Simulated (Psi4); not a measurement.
# H2O+ (SMILES [OH2+]): UCCSD/def2-SVP (DKH3)

Aim: the energy difference between two shapes of H2O+ at UCCSD/def2-SVP (DKH3), from 2 runs. 

The calculation is run with Psi4 1.11.

### Step 1. Starting point

H2O+ has 3 atoms, charge +1, and is taken as a doublet. As SMILES, `[OH2+]`. Geometry: relaxed at GFN2-xTB.

Bond lengths: O1–H2 1.005 Å, O1–H3 1.005 Å. Angles: H2–O1–H3 120.7°.

### Step 2. The energy at UCCSD/def2-SVP (DKH3)

Contents of h2o.xyz:

```xyz
3
H2O
O     -0.257730     0.170410    -0.119700
H      0.490020     0.658280     0.340630
H     -0.232290    -0.828700    -0.220940
```

Contents of job.py:

```python
import psi4

psi4.set_memory(1600000000)
psi4.set_num_threads(1)
psi4.core.set_output_file('output.dat', False)

with open('h2o.xyz') as f:
    atoms = ''.join(f.readlines()[2:])
geom = psi4.geometry('1 2\n' + atoms + 'no_reorient\nno_com')

psi4.set_options({
    'basis': 'def2-SVP',
    'reference': 'uhf',
    'scf_type': 'pk',
    'freeze_core': True,
    'relativistic': 'dkh',
    'dkh_order': 3,
})

energy_value = psi4.energy("ccsd")
print('E =', round(energy_value, 9))
```

On the command line:

```bash
$ python job.py
```

output.dat:

```text
[...]
  Running in c1 symmetry.
[...]
  Nuclear repulsion =    8.731733477257922
[...]
  Multiplicity = 2
[...]
  Nalpha       = 5
  Nbeta        = 4
[...]
    Number of basis functions: 24
[...]
   @UHF iter   1:   -75.57512121066520   -1.51402e-01   1.08774e-02 DIIS/ADIIS
[...]
   @UHF iter  12:   -75.61152805325939   -2.84217e-14   2.63461e-09 DIIS
[...]
   @S^2 Observed:                7.571812072E-01
[...]
    Orbital Energies [Eh]
    ---------------------
    Alpha Occupied:
       1A    -21.130604     2A     -1.854935     3A     -1.209654
       4A     -1.115180     5A     -1.054269
    Alpha Virtual:
       6A     -0.153914     7A     -0.066532     8A      0.362501
       9A      0.434586    10A      0.684589    11A      0.735264
      12A      0.839933    13A      0.877587    14A      1.119581
      15A      1.410824    16A      1.442122    17A      1.523713
      18A      2.014311    19A      2.070860    20A      2.642755
      21A      2.823457    22A      2.841245    23A      3.515240
      24A      3.580165
[...]
  @UHF Final Energy:   -75.61152805325939
   => Energetics <=
    Nuclear Repulsion Energy =              8.7317334772579223
    One-Electron Energy =                -117.3677207119805104
    Two-Electron Energy =                  33.0244591814632003
    Total Energy =                        -75.6115280532593914
  UHF NO Occupations:
  HONO-2 :    3  A 1.9990266
  HONO-1 :    4  A 1.9977387
[...]
 Multipole Moments:
 ------------------------------------------------------------------------------------
     Multipole            Electronic (a.u.)      Nuclear  (a.u.)        Total (a.u.)
 ------------------------------------------------------------------------------------
 L = 1.  Multiply by 2.5417464519 to convert [e a0] to [Debye]
 Dipole X            :          3.7082859           -3.4092738            0.2990121
 Dipole Y            :         -2.4519076            2.2541787           -0.1977289
 Dipole Z            :          1.7222818           -1.5834204            0.1388613
 Magnitude           :                                                    0.3844313
[...]
      * MP2 total energy                      =  -75.763242508886918
[...]
      * CCSD total energy                     =  -75.780075286332504
```

The script printed:

```text
E = -75.780075286
```

It took 2.2 s on 1 thread of Intel Xeon Platinum 8375C at 2.90GHz (Ice Lake), shared host; peak memory 0.19 GiB.

### Step 3. The distorted shape at the same level

Contents of h2o.inp:

```
memory 1.6 GB

molecule system {
  1 2
  O     -0.31082026     0.11307365    -0.10493082
  H      0.94470999     1.38552830     0.65993205
  H     -0.47492786    -1.78290180    -0.45907495
  units bohr
  no_reorient
  no_com
}

set {
  basis        def2-SVP
  reference    uhf
  scf_type     pk
  freeze_core  true
  relativistic dkh
  dkh_order    3
}

e_tot, wfn = energy("ccsd", return_wfn=True)
```

On the command line:

```bash
$ psi4 -n 1 h2o.inp h2o.out
```

h2o.out:

```text
[...]
  Running in c1 symmetry.
[...]
  Nuclear repulsion =    8.521410352692456
[...]
  Multiplicity = 2
[...]
  Nalpha       = 5
  Nbeta        = 4
[...]
    Number of basis functions: 24
[...]
   @UHF iter   1:   -75.56660141715366   -1.83530e-01   1.01139e-02 DIIS/ADIIS
[...]
   @UHF iter  12:   -75.59843784634016   -2.27374e-13   3.96380e-09 DIIS
[...]
   @S^2 Observed:                7.576724892E-01
[...]
    Orbital Energies [Eh]
    ---------------------
    Alpha Occupied:
       1A    -21.110143     2A     -1.827453     3A     -1.207915
       4A     -1.098363     5A     -1.017401
    Alpha Virtual:
       6A     -0.166683     7A     -0.064876     8A      0.286557
       9A      0.498005    10A      0.693976    11A      0.746654
      12A      0.879402    13A      0.879726    14A      1.101249
      15A      1.440995    16A      1.495031    17A      1.496000
      18A      1.944125    19A      2.152950    20A      2.545058
      21A      2.594776    22A      2.883363    23A      3.377020
      24A      3.748374
[...]
  @UHF Final Energy:   -75.59843784634016
   => Energetics <=
    Nuclear Repulsion Energy =              8.5214103526924561
    One-Electron Energy =                -117.1118700271814106
    Two-Electron Energy =                  32.9920218281488005
    Total Energy =                        -75.5984378463401470
  UHF NO Occupations:
  HONO-2 :    3  A 1.9990414
  HONO-1 :    4  A 1.9974629
[...]
 Multipole Moments:
 ------------------------------------------------------------------------------------
     Multipole            Electronic (a.u.)      Nuclear  (a.u.)        Total (a.u.)
 ------------------------------------------------------------------------------------
 L = 1.  Multiply by 2.5417464519 to convert [e a0] to [Debye]
 Dipole X            :          2.3285005           -2.0167800            0.3117206
 Dipole Y            :         -0.7473072            0.5072157           -0.2400915
 Dipole Z            :          0.7682956           -0.6385895            0.1297062
 Magnitude           :                                                    0.4142914
[...]
      * MP2 total energy                      =  -75.750267441886038
[...]
      * CCSD total energy                     =  -75.766779001897248
[...]
```

Run time: 2.2 s. Hardware: 1 thread of Intel Xeon Platinum 8375C at 2.90GHz (Ice Lake), shared host; peak memory 0.19 GiB.

### Step 4. Results

Level: UCCSD/def2-SVP (DKH3), 1 core orbital frozen.

| quantity | value |
| --- | --- |
| first shape: total energy | -75.78008 Eh |
| first shape: HOMO energy (Hartree–Fock orbitals) (highest over α and β) | -27.26 eV |
| first shape: LUMO energy (Hartree–Fock orbitals) (lowest over α and β) | -8.15 eV |
| first shape: correlation energy (1 core orbital frozen) | -168.5 mEh |
| first shape: ⟨S²⟩ of the reference determinant | 0.757 |
| first shape: T1 diagnostic | 0.010 |
| distorted shape: total energy | -75.76678 Eh |
| distorted shape: HOMO energy (Hartree–Fock orbitals) (highest over α and β) | -26.24 eV |
| distorted shape: LUMO energy (Hartree–Fock orbitals) (lowest over α and β) | -7.80 eV |
| distorted shape: correlation energy (1 core orbital frozen) | -168.3 mEh |
| distorted shape: ⟨S²⟩ of the reference determinant | 0.758 |
| distorted shape: T1 diagnostic | 0.011 |
| energy change with the atoms displaced | 0.362 eV |

With the atoms displaced the energy rises by 0.36 eV (8.3 kcal/mol). The first shape isn't relaxed at this level, so the change isn't measured from a minimum.
